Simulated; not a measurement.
**Nudged elastic band run: BClFH₃**

input.yaml

```yaml
crystal:
  periodic: [false, false, false]
  atoms:
    - { symbol: B, position_ang: [-0.00846, 0.319295, -0.061515] }
    - { symbol: F, position_ang: [-0.018058, 0.757998, 1.205671] }
    - { symbol: H, position_ang: [1.057822, 0.213482, -0.604313] }
    - { symbol: H, position_ang: [-1.069539, 0.145276, -0.596901] }
    - { symbol: Cl, position_ang: [0.088077, -2.51132, 0.825013] }
    - { symbol: H, position_ang: [0.087458, -2.039429, 2.043644] }
basis:
  gaussian: { orbitals: def2-mTZVP }
hamiltonian:
  xc: pbe
neb:
  order_check: false
  images: 7
  f_tol: 0.03
  max_iterations: 60
  final_atoms:
    - { symbol: B, position_ang: [0.01522147, -0.43591159, -0.29353472] }
    - { symbol: F, position_ang: [0.00851274, 0.12016427, 1.88318936] }
    - { symbol: H, position_ang: [1.05388667, 0.11544603, -0.49053958] }
    - { symbol: H, position_ang: [-1.05749087, 0.0497009, -0.48093546] }
    - { symbol: Cl, position_ang: [0.07168032, -2.20151748, -0.02484058] }
    - { symbol: H, position_ang: [0.04548967, -0.76258013, 2.21825998] }
  initial_path:
    images:
      - { positions_ang: [[-0.00846, 0.319295, -0.061515], [-0.018058, 0.757998, 1.205671], [1.057822, 0.213482, -0.604313], [-1.069539, 0.145276, -0.596901], [0.088077, -2.51132, 0.825013], [0.087458, -2.039429, 2.043644]] }
      - { positions_ang: [[-0.00681537, 0.24108034, -0.04430454], [-0.01348971, 0.56427566, 1.3235439], [1.05033337, 0.16444471, -0.60045285], [-1.06043537, 0.11199767, -0.59426497], [0.08965147, -2.39610123, 0.7836693], [0.07805561, -1.80039515, 1.94340816]] }
      - { positions_ang: [[-0.00517074, 0.16286569, -0.02709408], [-0.00892143, 0.37055333, 1.44141679], [1.04284475, 0.11540742, -0.5965927], [-1.05133174, 0.07871933, -0.59162893], [0.09122595, -2.28088247, 0.7423256], [0.06865321, -1.5613613, 1.84317232]] }
      - { positions_ang: [[-0.00352612, 0.08465103, -0.00988362], [-0.00435314, 0.17683099, 1.55928969], [1.03535612, 0.06637012, -0.59273256], [-1.04222811, 0.045441, -0.5889929], [0.09280042, -2.1656637, 0.70098191], [0.05925082, -1.32232745, 1.74293648]] }
      - { positions_ang: [[-0.00188149, 0.00643638, 0.00732684], [0.00021515, -0.01689134, 1.67716259], [1.0278675, 0.01733283, -0.58887241], [-1.03312448, 0.01216266, -0.58635687], [0.0943749, -2.05044493, 0.65963821], [0.04984843, -1.0832936, 1.64270064]] }
      - { positions_ang: [[0.00239425, -0.10415062, -0.06788855], [0.00228955, 0.01737256, 1.72866928], [1.03437229, 0.04186113, -0.5642892], [-1.03921608, 0.02154722, -0.56000152], [0.08870125, -2.08821307, 0.48851851], [0.04875874, -1.00311523, 1.78659047]] }
      - { positions_ang: [[0.00666999, -0.21473761, -0.14310394], [0.00436394, 0.05163646, 1.78017597], [1.04087709, 0.06638943, -0.53970599], [-1.04530768, 0.03093178, -0.53364616], [0.08302761, -2.12598121, 0.31739881], [0.04766905, -0.92293686, 1.93048031]] }
      - { positions_ang: [[0.01094573, -0.3253246, -0.21831933], [0.00643834, 0.08590037, 1.83168266], [1.04738188, 0.09091773, -0.51512278], [-1.05139927, 0.04031634, -0.50729081], [0.07735396, -2.16374934, 0.14627912], [0.04657936, -0.8427585, 2.07437014]] }
      - { positions_ang: [[0.01522147, -0.43591159, -0.29353472], [0.00851274, 0.12016427, 1.88318936], [1.05388667, 0.11544603, -0.49053958], [-1.05749087, 0.0497009, -0.48093546], [0.07168032, -2.20151748, -0.02484058], [0.04548967, -0.76258013, 2.21825998]] }
```

Launched with:

```bash
$ dft run input.yaml --threads 1 --pin off --max-ram 2048MiB --backend cpu --events-out ev --progress --plain --runs-dir out
```

Output, in part (warnings, iteration lines, the closing report on the highest movable image, with atoms numbered from 0):

```
NEB end point (image 0): max|allowed force component| = 1.804e-2 eV/Å (the criterion of neb.relax_end_points is 1.000e-2)
NEB end point (image 8): max|allowed force component| = 1.962e-2 eV/Å (the criterion of neb.relax_end_points is 1.000e-2)
NEB iter   1: max|band force component| = 5.671e0 eV/Å  barrier→ = 1.9635 eV  barrier← = 1.5211 eV  Δτ_max = 0.1967 Å  (227 SCF iters)
NEB iter   2: max|band force component| = 2.782e0 eV/Å  barrier→ = 0.9848 eV  barrier← = 0.5424 eV  Δτ_max = 0.1411 Å  (223 SCF iters)
NEB iter   3: max|band force component| = 1.402e0 eV/Å  barrier→ = 0.8315 eV  barrier← = 0.3891 eV  Δτ_max = 0.0702 Å  (207 SCF iters)
NEB iter   4: max|band force component| = 8.777e-1 eV/Å  barrier→ = 0.7984 eV  barrier← = 0.3559 eV  Δτ_max = 0.0700 Å  (197 SCF iters)
NEB iter   5: max|band force component| = 5.640e-1 eV/Å  barrier→ = 0.7539 eV  barrier← = 0.3115 eV  CI = image 5  Δτ_max = 0.0700 Å  (199 SCF iters)
NEB iter   6: max|band force component| = 3.518e-1 eV/Å  barrier→ = 0.7567 eV  barrier← = 0.3143 eV  CI = image 5  Δτ_max = 0.0442 Å  (202 SCF iters)
NEB iter   7: max|band force component| = 1.329e-1 eV/Å  barrier→ = 0.7518 eV  barrier← = 0.3094 eV  CI = image 5  Δτ_max = 0.0128 Å  (198 SCF iters)
NEB iter   8: max|band force component| = 1.055e-1 eV/Å  barrier→ = 0.7510 eV  barrier← = 0.3086 eV  CI = image 5  Δτ_max = 0.0058 Å  (200 SCF iters)
NEB iter   9: max|band force component| = 4.653e-2 eV/Å  barrier→ = 0.7504 eV  barrier← = 0.3080 eV  CI = image 5  Δτ_max = 0.0041 Å  (163 SCF iters)
NEB iter  10: max|band force component| = 1.529e-2 eV/Å  barrier→ = 0.7503 eV  barrier← = 0.3079 eV  CI = image 5  Δτ_max = 0.0000 Å  (333 SCF iters)
Total energy: -15957.26020014 eV, -586.4184961356 hartree
Atom 0 at     0.010119    -0.184057     0.027216 Å, force     0.000832    -0.009534     0.008888 eV/Å
Atom 1 at     0.011578     0.146619     1.542386 Å, force     0.003173    -0.000784    -0.000689 eV/Å
Atom 2 at     1.055575     0.104833    -0.467501 Å, force     0.000751     0.005753    -0.004461 eV/Å
Atom 3 at    -1.056486     0.046523    -0.452418 Å, force    -0.003570     0.005920    -0.006487 eV/Å
Atom 4 at     0.068770    -2.165388     0.533891 Å, force     0.001668    -0.000043     0.003234 eV/Å
Atom 5 at     0.047744    -1.063229     1.628025 Å, force    -0.002854    -0.001311    -0.000484 eV/Å
Dipole moment:     0.003453    -0.077338     0.124097 e Å
```

It converged. A vibrational analysis at the climbing image gives one clearly imaginary mode, 784i cm⁻¹: a first-order saddle point. The orbitals stay closed-shell, which can raise the energy where a bond breaks towards radicals; this wasn't checked here.

Final band (atoms are numbered from 1 in the order of the input):

```json
{"image": "0", "path coordinate (Å)": "0.00", "energy (kcal/mol)": "0.0", "B1–F2 (Å)": "1.34", "Cl5–H6 (Å)": "1.31", "B1–Cl5 (Å)": "2.97"}
{"image": "1", "path coordinate (Å)": "0.31", "energy (kcal/mol)": "0.2", "B1–F2 (Å)": "1.35", "Cl5–H6 (Å)": "1.31", "B1–Cl5 (Å)": "2.87"}
{"image": "2", "path coordinate (Å)": "0.61", "energy (kcal/mol)": "1.2", "B1–F2 (Å)": "1.35", "Cl5–H6 (Å)": "1.31", "B1–Cl5 (Å)": "2.71"}
{"image": "3", "path coordinate (Å)": "0.92", "energy (kcal/mol)": "4.4", "B1–F2 (Å)": "1.37", "Cl5–H6 (Å)": "1.32", "B1–Cl5 (Å)": "2.49"}
{"image": "4", "path coordinate (Å)": "1.22", "energy (kcal/mol)": "11.5", "B1–F2 (Å)": "1.43", "Cl5–H6 (Å)": "1.37", "B1–Cl5 (Å)": "2.24"}
{"image": "5", "path coordinate (Å)": "1.53", "energy (kcal/mol)": "17.3", "B1–F2 (Å)": "1.55", "Cl5–H6 (Å)": "1.55", "B1–Cl5 (Å)": "2.05"}
{"image": "6", "path coordinate (Å)": "1.87", "energy (kcal/mol)": "13.2", "B1–F2 (Å)": "1.75", "Cl5–H6 (Å)": "1.91", "B1–Cl5 (Å)": "1.90"}
{"image": "7", "path coordinate (Å)": "2.22", "energy (kcal/mol)": "10.8", "B1–F2 (Å)": "1.99", "Cl5–H6 (Å)": "2.29", "B1–Cl5 (Å)": "1.82"}
{"image": "8", "path coordinate (Å)": "2.57", "energy (kcal/mol)": "10.2", "B1–F2 (Å)": "2.25", "Cl5–H6 (Å)": "2.67", "B1–Cl5 (Å)": "1.79"}
```

The run took 100 s on 1 thread of Intel(R) Xeon(R) Platinum 8259CL CPU @ 2.50GHz (Skylake/Cascade Lake), on a shared host, peak memory 0.13 GiB.
